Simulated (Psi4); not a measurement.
**HF/STO-3G run of CH2N2 (cyanamide)**

Aim: the vertical singlet–triplet gap of CH2N2 (cyanamide) at HF/STO-3G, from 2 runs. 

The results are computed with Psi4 1.11.

## Step 1: The system as given

CH2N2: 5 atoms, total charge 0, spin state singlet. As SMILES, `N#CN`. The shape is that of a PBE0-D4/def2-TZVP optimisation.

Bond lengths: N1–C2 1.154 Å, C2–N3 1.335 Å, N3–H4 1.009 Å, N3–H5 1.009 Å. Angles: N1–C2–N3 177.4°, C2–N3–H4 115.2°, C2–N3–H5 115.2°, H4–N3–H5 113.6°.

## Step 2: Energy and forces at HF/STO-3G

Contents of ch2n2.py:

```python
import psi4

psi4.set_memory(2200000000)
psi4.set_num_threads(1)
psi4.set_output_file('output.dat', False)

mol = psi4.geometry("""
N      0.447810    -1.270520     1.345510
C      0.216740    -0.523780     0.496350
N     -0.007960     0.313840    -0.518670
H     -0.900000     0.205110    -0.976640
H      0.243420     1.275350    -0.346570
symmetry c1
no_reorient
no_com
""")

options = {'basis': 'STO-3G', 'puream': True, 'e_convergence': 1e-09, 'd_convergence': 1e-08, 'scf_type': 'pk'}
psi4.set_options(options)

e_tot, wfn = psi4.gradient("scf", molecule=mol, return_wfn=True)
psi4.oeprop(wfn, "MAYER_INDICES", "DIPOLE", "QUADRUPOLE", title="SCF")
print('gradient / Eh bohr^-1')
print(e_tot.np.round(6))
print(f'energy = {wfn.energy():.10f} Eh')
for k, v in sorted(psi4.core.scalar_variables().items()):
    print(f'{k:45s} {v:18.10f}')
```

On the command line:

```console
$ python ch2n2.py
```

output.dat (excerpt; [...] marks lines left out):

```text
[...]
  Running in c1 symmetry.
[...]
  Nuclear repulsion =   59.596520300164052
[...]
  Multiplicity = 1
[...]
  Nalpha       = 11
  Nbeta        = 11
[...]
    Number of basis functions: 17
[...]
   @RHF iter   1:  -145.84473770053918   -1.56006e+00   2.82761e-02 ADIIS/DIIS
[...]
   @RHF iter  12:  -145.99382108299761   -2.84217e-14   2.86090e-09 DIIS
[...]
    Orbital Energies [Eh]
    ---------------------
    Doubly Occupied:
       1A    -15.409651     2A    -15.336205     3A    -11.097875
       4A     -1.218174     5A     -1.131662     6A     -0.721616
       7A     -0.682794     8A     -0.519458     9A     -0.466826
      10A     -0.407499    11A     -0.336440
[...]
  @RHF Final Energy:  -145.99382108299761
   => Energetics <=
    Nuclear Repulsion Energy =             59.5965203001640518
    One-Electron Energy =                -316.5242847963186819
    Two-Electron Energy =                 110.9339434131570101
    Total Energy =                       -145.9938210829976128
[...]
  -Total Gradient:
     Atom            X                  Y                   Z
    ------   -----------------  -----------------  -----------------
       1       -0.002849967249     0.009285026179    -0.010597231452
       2       -0.006400602254     0.025188780813    -0.031175188972
       3       -0.003329299065    -0.017789457816     0.036237282299
       4        0.014903783257    -0.000283402205     0.007513845550
       5       -0.002323914689    -0.016400946971    -0.001978707425
[...]
 Multipole Moments:
 ------------------------------------------------------------------------------------
     Multipole            Electronic (a.u.)      Nuclear  (a.u.)        Total (a.u.)
 ------------------------------------------------------------------------------------
 L = 1.  Multiply by 2.5417464519 to convert [e a0] to [Debye]
 Dipole X            :         -7.6357167            7.0350913           -0.6006254
 Dipole Y            :         16.8631745          -15.7961829            1.0669916
 Dipole Z            :        -14.7872492           14.0647969           -0.7224522
 Magnitude           :                                                    1.4216748
 L = 2.  Multiply by 1.3450342976 to convert [e a0^2] to [Debye ang]
 Quadrupole XX       :        -20.4345349            9.1251090          -11.3094260
 Quadrupole XY       :         17.2032421          -16.2677925            0.9354496
[...]
```

Standard output:

```text
gradient / Eh bohr^-1
[[-0.00285   0.009285 -0.010597]
 [-0.006401  0.025189 -0.031175]
 [-0.003329 -0.017789  0.036237]
 [ 0.014904 -0.000283  0.007514]
 [-0.002324 -0.016401 -0.001979]]
energy = -145.9938210830 Eh
CURRENT ENERGY                                   -145.9938210830
CURRENT REFERENCE ENERGY                         -145.9938210830
DD SOLVATION ENERGY                                 0.0000000000
HF KINETIC ENERGY                                 144.7420578800
HF POTENTIAL ENERGY                              -290.7358789629
HF TOTAL ENERGY                                  -145.9938210830
HF VIRIAL RATIO                                     2.0086482341
NUCLEAR REPULSION ENERGY                           59.5965203002
ONE-ELECTRON ENERGY                              -316.5242847963
PCM POLARIZATION ENERGY                             0.0000000000
PE ENERGY                                           0.0000000000
SCF ITERATION ENERGY                             -145.9938210830
SCF ITERATIONS                                     12.0000000000
SCF TOTAL ENERGY                                 -145.9938210830
TWO-ELECTRON ENERGY                               110.9339434132
```

Run time: 2 s. Hardware: 1 thread of Intel Xeon Platinum 8259CL at 2.50GHz (Skylake/Cascade Lake), shared host; peak memory 0.18 GiB.

## Step 3: The triplet, same level

Contents of calc.dat:

```
memory 2200 mb

molecule molecule1 {
  0 3
  N      0.447810    -1.270520     1.345510
  C      0.216740    -0.523780     0.496350
  N     -0.007960     0.313840    -0.518670
  H     -0.900000     0.205110    -0.976640
  H      0.243420     1.275350    -0.346570
  symmetry c1
}

set globals {
  reference uhf
  puream true
  e_convergence 1e-09
  d_convergence 1e-08
  scf_type pk
  maxiter 100
}

energy_value, wavefunction = gradient("scf/STO-3G", return_wfn=True)
oeprop(wavefunction, "MAYER_INDICES", "MULLIKEN_CHARGES", "QUADRUPOLE", title="SCF")
```

On the command line:

```console
$ psi4 calc.dat calc.out -n 1
```

calc.out (excerpt; [...] marks lines left out):

```text
[...]
  Running in c1 symmetry.
[...]
  Nuclear repulsion =   59.596520300164052
[...]
  Multiplicity = 3
[...]
  Nalpha       = 12
  Nbeta        = 10
[...]
    Number of basis functions: 17
[...]
   @UHF iter   1:  -145.54021873456503   -1.25555e+00   2.88225e-02 DIIS/ADIIS
[...]
   @UHF iter  23:  -145.75351550100265    4.26326e-13   5.81939e-09 DIIS
[...]
   @S^2 Observed:                2.009238384E+00
[...]
  @UHF Final Energy:  -145.75351550100265
   => Energetics <=
    Nuclear Repulsion Energy =             59.5965203001640518
    One-Electron Energy =                -316.4304737685746431
    Two-Electron Energy =                 111.0804379674079172
    Total Energy =                       -145.7535155010026529
  UHF NO Occupations:
  HONO-2 :   10  A 1.9975289
  HONO-1 :   11  A 1.0000000
[...]
  -Total Gradient:
     Atom            X                  Y                   Z
    ------   -----------------  -----------------  -----------------
       1       -0.088399508242     0.286640171860    -0.326508160390
       2        0.083141231721    -0.292460443736     0.345953585751
       3       -0.007676248508     0.040164950262    -0.054334414037
       4        0.021051165144    -0.003524685308     0.025479512596
       5       -0.008116640114    -0.030819993079     0.009409476080
[...]
 Multipole Moments:
 ------------------------------------------------------------------------------------
     Multipole            Electronic (a.u.)      Nuclear  (a.u.)        Total (a.u.)
 ------------------------------------------------------------------------------------
 L = 1.  Multiply by 2.5417464519 to convert [e a0] to [Debye]
 Dipole X            :          0.4042103           -0.9770188           -0.5728085
 Dipole Y            :         -1.0843839            2.1997462            1.1153623
 Dipole Z            :          1.1084292           -1.9634884           -0.8550592
 Magnitude           :                                                    1.5176524
 L = 2.  Multiply by 1.3450342976 to convert [e a0^2] to [Debye ang]
 Quadrupole XX       :        -17.6940679            6.9188388          -10.7752291
 Quadrupole XY       :         10.8457978          -11.3142290           -0.4684312
[...]
```

Run time: 2.1 s. Hardware: 1 thread of Intel Xeon Platinum 8259CL at 2.50GHz (Skylake/Cascade Lake), shared host; peak memory 0.18 GiB.

## Step 4: Results

At HF/STO-3G:

| quantity | value |
| --- | --- |
| singlet: total energy | -145.99382 Eh |
| singlet: dipole moment | 3.61 D |
| singlet: HOMO energy | -9.15 eV |
| singlet: LUMO energy | 9.79 eV |
| singlet: HOMO–LUMO gap | 18.95 eV |
| singlet: largest force on an atom | 2.087 eV/Å |
| triplet: total energy | -145.75352 Eh |
| triplet: dipole moment | 3.86 D |
| triplet: HOMO energy (highest over α and β) | -3.00 eV |
| triplet: LUMO energy (lowest over α and β) | 3.20 eV |
| triplet: ⟨S²⟩ | 2.009 |
| triplet: largest force on an atom | 23.684 eV/Å |
| vertical energy of the triplet above the singlet | 6.539 eV |

In words: At this shape the triplet lies 6.54 eV (631 kJ/mol) above the singlet. The largest force (singlet) is 2.09 eV/Å: the shape isn't a stationary point for this species at this level. In a minimal basis such a difference can be off by several eV, whatever the method.
